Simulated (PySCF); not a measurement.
Compound: C5H8S.
SMILES with atom numbers: `[CH:1]1=[CH:2][S:3][CH2:4][CH2:5][CH2:6]1`

Geometry (PBE0-D3(BJ)/def2-SVP, Å), atoms numbered from 1 in this order:
```xyz
14
C5H8S angstrom
C      1.4674    0.0153    0.2644
C      1.2046    1.3237    0.1327
S     -0.3574    2.0558   -0.1595
C     -1.4172    0.6031    0.0916
C     -0.8376   -0.6543   -0.5384
C      0.4655   -1.0906    0.1227
H      2.5014   -0.2704    0.4826
H      2.0063    2.0641    0.2128
H     -2.3874    0.8668   -0.3543
H     -1.5721    0.4643    1.1741
H     -1.5789   -1.4673   -0.4692
H     -0.6680   -0.4677   -1.6115
H      0.9148   -1.9084   -0.4663
H      0.2576   -1.5332    1.1154
```

NICS is the negative of the GIAO shielding at a point without a nucleus: at the ring centre (0) and 1 Å above and below it (1); zz is the component along the ring normal. Level: GIAO CAM-B3LYP/pcSseg-2 (PySCF, non-relativistic, gas phase) on the PBE0-D3(BJ)/def2-SVP geometry, one conformer.

Ring bond lengths (Å): C1–C2 1.341, C2–S3 1.750, S3–C4 1.816, C4–C5 1.521, C5–C6 1.525, C6–C1 1.499.

Q: What do the NICS probes read (ppm)?

A: 
```csv
ring,type,NICS(0),"NICS(1), two faces","NICS(1)zz, two faces",rms pucker (Å),"centre to ring atoms, mean (Å)"
C1–C2–S3–C4–C5–C6,"6-membered ring with S; formal bonds 1 double, 5 single",-0.9,-0.5 / -0.5,3.7 / 4.2,0.21,1.53
```

Q: What can be read from them?

A: 
- C1–C2–S3–C4–C5–C6: mean NICS(1)zz 4.0 ppm, deshielded. C4, C5, C6 have four or more neighbours, so the value isn't read as a sign of a π ring current.

Q: How shielded are the nuclei of the rings and their hydrogens (means over atoms taken as equivalent)?

A: 
```json
{"atoms": "C1", "environment": "alkene CH carbon", "σ isotropic (ppm)": "49.6"}
{"atoms": "C2", "environment": "alkene CH carbon", "σ isotropic (ppm)": "43.5"}
{"atoms": "S3", "environment": "sulfide sulfur", "σ isotropic (ppm)": "454.3"}
{"atoms": "C4", "environment": "sp3 carbon bound to sulfur", "σ isotropic (ppm)": "150.7"}
{"atoms": "C5", "environment": "ring CH2 carbon", "σ isotropic (ppm)": "156.1"}
{"atoms": "C6", "environment": "allylic carbon", "σ isotropic (ppm)": "155.2"}
{"atoms": "H7", "environment": "vinylic hydrogen", "σ isotropic (ppm)": "25.52"}
{"atoms": "H8", "environment": "vinylic hydrogen", "σ isotropic (ppm)": "25.09"}
{"atoms": "H9 (×2)", "environment": "methylene hydrogen", "σ isotropic (ppm)": "28.61"}
{"atoms": "H11 (×2)", "environment": "methylene hydrogen", "σ isotropic (ppm)": "29.39"}
{"atoms": "H13 (×2)", "environment": "methylene hydrogen", "σ isotropic (ppm)": "29.19"}
```

Q: How do the values depend on the level or the medium?

A: 
| level | NICS(0), C1–C2–S3–C4–C5–C6 | mean NICS(1)zz, C1–C2–S3–C4–C5–C6 |
| --- | --- | --- |
| CAM-B3LYP/pcSseg-2, gas | -0.9 | 4.0 |
| PBE0/pcSseg-1, gas | -1.4 | 3.6 |

The geometry is the same throughout.

Hardware: one thread of an Arm Neoverse V1 (shared host). Cost: 88 s of wall time. This is the whole shielding run at CAM-B3LYP/pcSseg-2, SCF included.
